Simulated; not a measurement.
in.yaml

```yaml
crystal:
  periodic: [false, false, false]
  atoms:
    - {symbol: Na, position_ang: [0.000000, 0.000000, 3.845716]}
    - {symbol: Mg, position_ang: [0.000000, 0.000000, -0.627161]}
    - {symbol: H, position_ang: [0.000000, 0.000000, -3.218555]}
basis:
  gaussian: {orbitals: "6-31++G**"}
correlation: {method: sc_nevpt2, electrons: valence, active_space: {window: {electrons: 2, orbitals: 2}}}
scf: {lower_state_search: full}
magnetization: {spin_polarized: true, initial_magnetization: 0}
```

```sh
$ dft run in.yaml --threads 1 --pin off --events-out ev --progress --plain --max-ram 2393MiB
```

(1) What does the program do with this input?

Answers

(1) Refused. The input was made wrong on purpose (active space on unrestricted orbitals), so the run isn't a sound calculation of what was asked.
```
Error: invalid value for `correlation.active_space`: it starts from restricted Hartree–Fock orbitals; set hamiltonian.xc: hf without magnetization.spin_polarized
```

Cost: the run behind this (3 atoms in its input) lasted 0.03 s of wall time on one thread of Arm Neoverse V2. The host was shared, so the time is rough. The program was a development build.
